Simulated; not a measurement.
Input file:

```yaml
crystal:
  periodic: [false, false, false]
  atoms:
    - {symbol: Al, position_ang: [0.000000, 0.000000, 0.257800]}
    - {symbol: Ge, position_ang: [0.000000, 0.000000, -2.164500]}
    - {symbol: F, position_ang: [0.000000, 0.000000, 1.906700]}
basis:
  gaussian: {orbitals: cc-pVDZ}
magnetization: {spin_polarized: false}
correlation: {method: sc_nevpt2, electrons: outside_noble_gas}
scf: {lower_state_search: off}
```

```sh
$ dft run in.yaml --threads 1 --pin off --events-out ev --progress --plain --max-ram 2393MiB
```

(1) One thing in this input was set wrong on purpose, beside settings that are merely unusual. What is the gravest fault, and what does the program do?

Answers

(1) Method needs an active space. How the run ends: refused.
```
Error: this correlation method needs an active space: name one as the reference
```

Cost: the CCSD(T)/cc-pVDZ run behind this (3 atoms in its input) lasted 0.03 s of wall time on one thread of Intel Xeon at 2.5 GHz. The host was shared, so the time is rough. The program was a development build.
